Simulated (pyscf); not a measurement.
7 silicon, germanium or tin steps of one kind (concerted fragmentation, radical): barrier in kcal/mol, from the separated reactants or the lowest minimum found. PySCF, gas phase, ωB97X-D3(BJ)/def2-SVP geometries. Functionals in def2-TZVP; the last column is ωB97M-D3(BJ)/def2-TZVP. Rows were drawn at random from the steps of this kind and element class whose saddle was verified and whose references are stable.

| step | PBE | B3LYP-D3(BJ) | PBE0-D3(BJ) | ωB97M-D3(BJ) |
|---|---|---|---|---|
| F–GeH•–F + H₂ → F–Ge:–F [singlet] + H₂ + H• | 30.8 | 31.9 | 34.8 | 35.5 |
| F–Si•(F)–F + H₂ -> HF + F–Si:–F [singlet] + H• | 66.2 | 72.8 | 75.1 | 77.1 |
| AsH₂• + SiH₄ → AsH [triplet] + SiH₄ + H• | 78.2 | 80.5 | 80.2 | 85.8 |
| F–SiH₂• + H₂ -> F–SiH: [singlet] + H₂ + H• | 56.9 | 60.5 | 61.0 | 61.0 |
| F–SiH•–F + H₂ → HF + F–SiH: [singlet] + H• | 77.5 | 84.2 | 86.2 | 89.1 |
| F–N•–F + H₃Si–SiH₃ -> F–SiH₃ + :N–F [triplet] + SiH₃• | 27.1 | 32.6 | 36.4 | 40.5 |
| Cl–GeH₂• + H₂ → Cl–GeH: [singlet] + H₂ + H• | 46.3 | 48.4 | 50.5 | 53.1 |

Differences from the last column (kcal/mol): PBE: mean -8.5, median -7.6, mean size 8.5, lower in 7 of 7; B3LYP-D3(BJ): mean -4.5, median -4.7, mean size 4.5, lower in 7 of 7; PBE0-D3(BJ): mean -2.6, median -2.6, mean size 2.6, lower in 6 of 7. PBE is closest for row 4 (4.1 kcal/mol apart) and farthest for row 6 (13.4 kcal/mol). PBE, r²SCAN and M06-2X carry no added dispersion term. The last column is a level with limits of its own. Each barrier is that of the saddle found. An unrestricted DFT solution here is markedly spin-contaminated. Elements up to Kr have no core potential and no relativistic terms here.
